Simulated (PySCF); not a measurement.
## Bonding in `[C-]#[N+]C=C`

C3H3N.
Numbering: `[C-:1]#[N+:2][CH:3]=[CH2:4]` (hydrogens: H5 on C3; H6, H7 on C4)

Geometry (PBE0-D3(BJ)/def2-SVP, Å), atoms numbered from 1 in this order:
```
atom  x, y, z in Å
C1     0.2448   -0.1703    2.4830
N2     0.1816    0.0890    1.3367
C3     0.1209    0.4415    0.0119
C4    -0.1827   -0.4179   -0.9634
H5     0.3425    1.4948   -0.1875
H6    -0.2137   -0.0727   -1.9977
H7    -0.4017   -1.4665   -0.7515
```

Bond orders from the PBE0/pcSseg-1 density (PySCF). Isolated species at its PBE0-D3(BJ)/def2-SVP geometry, gas phase.

Q: Where do the orders between heavy atoms depart from those drawn in the SMILES?

A: The largest departure is 0.719, at C1–N2 (drawn triple, 2.281). Drawn double or triple, more than 0.30 short of the drawn order: C1–N2 (2.281). The SMILES, with its formal charges, is one Lewis structure only.

Q: Set the Mayer orders of the bonds beside their lengths.

A: 
| bond | drawn as | length (Å) | Mayer order |
| --- | --- | --- | --- |
| C1–N2 | triple | 1.177 | 2.281 |
| N2–C3 | single | 1.372 | 0.929 |
| C3–C4 | double | 1.335 | 1.914 |
| C3–H5 | single | 1.095 | 0.943 |
| C4–H6 | single | 1.091 | 0.951 |
| C4–H7 | single | 1.092 | 0.949 |

Bonds between the same two heavy elements. C–N: lowest N2–C3 (0.929, 1.372 Å), highest C1–N2 (2.281, 1.177 Å).

Q: Sum the orders of all bonds at each heavy atom with more than one neighbour and set the sums beside the valence in the SMILES.

A: N2 3.210 (drawn 4), C3 3.786 (drawn 4), C4 3.814 (drawn 4). Orders between atoms that aren't bonded are not in these sums.

The Mayer order sums products of elements of PS (density times overlap matrix) between the two atoms' basis functions, so it depends on the basis set.

Time and hardware: the PBE0/pcSseg-1 NMR shielding run behind this (7 atoms in its input) took 4.9 s of wall time on one thread of Arm Neoverse V1, with a peak memory of 0.4 GiB. The host was shared, so the time is rough.
